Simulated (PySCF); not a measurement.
## [C4H9S]-: core ionisation energies

Species: C4H9S (charge -1).
Geometry (PBE0-D3(BJ)/def2-SVP, Å), atoms numbered from 1 in this order:
```xyz
14
C4H9S angstrom
C      1.910   -0.088    0.359
C      0.616   -0.182   -0.429
C     -0.622    0.168    0.409
C     -1.885   -0.069   -0.413
S     -0.564    1.868    1.048
H      1.960   -0.869    1.139
H      1.906    0.895    0.862
H      2.806   -0.190   -0.278
H      0.506   -1.195   -0.874
H      0.649    0.540   -1.267
H     -0.643   -0.558    1.255
H     -1.965   -1.108   -0.798
H     -1.899    0.629   -1.268
H     -2.775    0.157    0.195
```

Method used: delta-SCF UKS SCAN, pcX-2 on the ionised atom, pcseg-1 elsewhere, spin-free X2C in PySCF 2.14.0. Each binding energy is the total energy of the core-ionised species, with the hole localised on one atom, minus that of the ground state; both are solved self-consistently, so orbital relaxation is included.

Task: List the computed XPS lines with their assignment.

Result: 
```csv
atom(s),bonded to,level,binding energy (eV),above the level's lowest (eV),count
C3,"S, 2 C and H",C 1s,285.67,0.00,1
C4,C and 3 H,C 1s,285.85,+0.18,1
C2,2 C and 2 H,C 1s,285.87,+0.20,1
C1,C and 3 H,C 1s,286.06,+0.39,1
S5,C,S 1s,2468.63,0.00,1
```

Lowest listed C 1s: C3, bonded to S, 2 C and H. Highest, 0.39 eV above it: C1, bonded to C and 3 H. The values 285.85 and 285.87 eV lie too close for their order to be trusted.

Task: Which photon energy gives electrons from C 1s of C1 a kinetic energy of 100 eV, and what is their de Broglie wavelength?

Result: hν = 286.06 + 100 = 386.06 eV, recoil neglected; λ = 12.264 Å/√(E/eV) = 1.23 Å.

Task: Which photon wavelength matches the C 1s of C1 threshold?

Result: λ = hc/E = 12398.42 eV Å / 286.06 eV = 43.342 Å.

Not every level is listed. The species carries charge -1, so core ionisation leaves a neutral species. The basis sets have no added diffuse functions. Isolated species at its PBE0-D3(BJ)/def2-SVP geometry (one conformer only). The geometry's basis has no diffuse functions, a weakness for an anion.

Time and hardware: the PySCF run behind this (14 atoms in its input) took 38 s of wall time on one thread of Arm Neoverse V1, with a peak memory of 0.57 GiB. The host was shared with other jobs.
